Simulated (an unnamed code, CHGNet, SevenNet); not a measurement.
TlInTe2 (I4/mcm, No. 140): properties by level of theory

```csv
level (code),lattice parameter a (Å),c axis length (Å)
CHGNet-r²SCAN,8.610,7.706
SevenNet-l3i5,8.730,7.300
LDA (unnamed code),8.286,7.045
PBE-D3(BJ) (unnamed code),8.447,7.188
r²SCAN+rVV10 (unnamed code),8.523,7.221
```

Caveats: LDA has no dispersion term either, though it tends to give short spacings of layers, chains or molecules (LDA); a distance lies near a switch of the dispersion term, which can move the cell (PBE-D3(BJ)). The unnamed code's density-functional and Hartree–Fock values are scalar-relativistic unless marked +SOC, with PAW data made under PBE.

The unnamed code is a quantum-chemistry and plane-wave program.
